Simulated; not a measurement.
Job for the program: R-CCSD(T)/aug-cc-pV(T+d)Z on C3H4 (SMILES C=C=C). Files ending in .json are basis or fitting sets from the Basis Set Exchange.

Input:
```yaml
crystal:
  periodic: [false, false, false]
  atoms:
    - {symbol: C, position_ang: [-1.23713562, -0.30545990, 3.08803861]}
    - {symbol: C, position_ang: [0.01971621, -0.04084957, 3.28484105]}
    - {symbol: C, position_ang: [1.28086196, 0.22725226, 3.46358793]}
    - {symbol: H, position_ang: [-1.89337951, -0.56427196, 3.91086375]}
    - {symbol: H, position_ang: [-1.66220434, -0.27035627, 2.09108748]}
    - {symbol: H, position_ang: [1.61887147, 1.23771054, 3.66370522]}
    - {symbol: H, position_ang: [2.03322269, -0.55256754, 3.42963490]}
basis:
  gaussian:
    orbitals: aug-cc-pV_T+d_Z.json
magnetization: {spin_polarized: false}
correlation: {method: ccsd_t, electrons: outside_noble_gas}
scf: {lower_state_search: off}
```

Output:

```
WARN dft: RAYON_NUM_THREADS=1 ignored (pool sized by the plan → 1); use --threads N
Functional definition: HF
these checks for a lower state are left out or cut short: stability, starts, cluster_reference, orbital_swaps, neighbouring_geometries, increment
integrals: 1.25 GiB planned
1311 factors; integrals over basis functions are off by at most 9.0e-4 eV
mean field: 0.61 GiB planned
mean field evaluation 1: about -3151.5809 eV, gradient 2.9e1 eV
mean field evaluation 2: about -3151.5821 eV, gradient 2.9e1 eV
mean field evaluation 4: about -3153.9565 eV, gradient 2.9e0 eV
mean field evaluation 8: about -3153.9905 eV, gradient 8.6e-2 eV
mean field -3153.99056629 eV, -115.9070154596 hartree, gradient 7.9e-7 eV, S^2 0.000000; 0 other end points of the search recorded, 0 dependent functions left out
3 core orbitals not correlated
reference -3153.99056629 eV, -115.9070154596 hartree; 8, 8 occupied and 219, 219 virtual orbitals, 1311 factors
second order -13.15538536 eV of doubles, -0.00000000 eV of singles
coupled cluster: 1.56 GiB planned
cycle   1  -13.40839702 eV  change   -2.5e-1 eV  update   8.1e-2
cycle   2  -13.77138163 eV  change   -3.6e-1 eV  update   2.7e-2
cycle   3  -13.85129685 eV  change   -8.0e-2 eV  update   1.3e-2
cycle   4  -13.84786658 eV  change    3.4e-3 eV  update   3.5e-3
cycle   5  -13.84951085 eV  change   -1.6e-3 eV  update   1.3e-3
cycle   6  -13.84973996 eV  change   -2.3e-4 eV  update   3.6e-4
cycle   7  -13.84972906 eV  change    1.1e-5 eV  update   1.1e-4
cycle   8  -13.84977632 eV  change   -4.7e-5 eV  update   4.6e-5
cycle   9  -13.84979029 eV  change   -1.4e-5 eV  update   1.3e-5
perturbative correction -0.67515302 eV, -0.0248114158 hartree
Total energy: -3168.51550960 eV, -116.4407972807 hartree
Checks for a lower state left out: stability, starts, cluster_reference, orbital_swaps, neighbouring_geometries, increment
```

The run converged.

Cost: about 5 core-minutes (a rough figure).
